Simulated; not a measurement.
**Surface energy of the (110) face (lowest termination tried) of rock-salt LiI at several levels of theory**

No measured value is used here.

```tsv
level (code)	value (J/m²)
PBE	0.16
PBEsol	0.23
r²SCAN	0.21
```

Computed faces are unreconstructed. The PBE and r²SCAN slabs share one in-plane cell, cut from a lattice constant of 6.02 Å, and the PBEsol slab has 5.90 Å. Atoms in the slabs are relaxed. The program's density-functional and Hartree–Fock values are scalar-relativistic unless marked +SOC, with PAW data made under PBE.

The program is a first-principles code.
